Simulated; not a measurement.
A nudged elastic band was laid between two geometries of BFH$_{2}$N (5 atoms, charge 0, multiplicity 2).

Theory: UKS PBE0-D4/def2-SVP.

* movable images: 7
* climbing image: yes
* spring: 5.0 eV/Å²
* optimiser: quadratic models (default)
* start path: through a guess of the saddle point
* force threshold: 0.05 eV/Å
* iteration limit: 60
* end points: relaxed

Initial state:

```xyz
5
Properties=species:S:1:pos:R:3
N -0.856 0.393 -0.244
B 0.446 -0.001 0.074
F 1.417 -0.042 -0.831
H -1.720 -0.141 -0.241
H 0.713 -0.209 1.243
```

Final state:

```xyz
5
Properties=species:S:1:pos:R:3
N -0.469 -0.011 0.243
B 0.375 0.065 -0.855
F 1.694 0.028 -0.743
H -1.476 0.017 0.160
H -0.124 -0.100 1.195
```

Question: Which bonds break or form, and what moves?

Answer: Bonds broken: B2–H5. Bonds formed: N1–H5.

Question: What energy profile does the band end with?

Answer: The run converged. The highest image is number 2 of 0 to 8, 1.45 eV above the first end and 2.08 eV above the last; the last end lies 0.62 eV below the first. The profile has 3 maxima (images 2, 5, 7) with wells between them (images 3, 6): this band takes more than one step, which may be the mechanism or a detour left from its start path. Neighbouring images differ by up to 1.8 eV, so the band resolves the path poorly. A vibrational analysis at the climbing image gives one clearly imaginary mode, 1596i cm⁻¹: a first-order saddle point.

```
image  path coordinate (Å)  energy (eV)  B2–H5 (Å)  N1–H5 (Å)
    0                 0.00         0.00       1.22       2.24
    1                 0.57         0.26       1.23       1.95
    2                 1.14         1.45       1.33       1.37
    3                 1.83        -0.32       1.93       1.02
    4                 2.52        -0.20       2.22       1.01
    5                 3.21        -0.19       2.01       1.01
    6                 3.90        -0.31       2.06       1.01
    7                 4.58         0.03       2.24       1.02
    8                 5.27        -0.62       2.12       1.02
```

Question: What is the geometry of the highest image?

Answer: 
```xyz
5
Properties=species:S:1:pos:R:3
N -0.687 0.387 -0.116
B 0.540 -0.237 -0.198
F 1.640 0.064 -0.849
H -1.484 -0.185 0.164
H -0.009 -0.029 0.999
```

The band took 28 iterations and roughly 5 core-minutes.

Run time: 5.3 min on 1 thread of Arm Neoverse V1, on a shared host, peak memory 0.12 GiB.
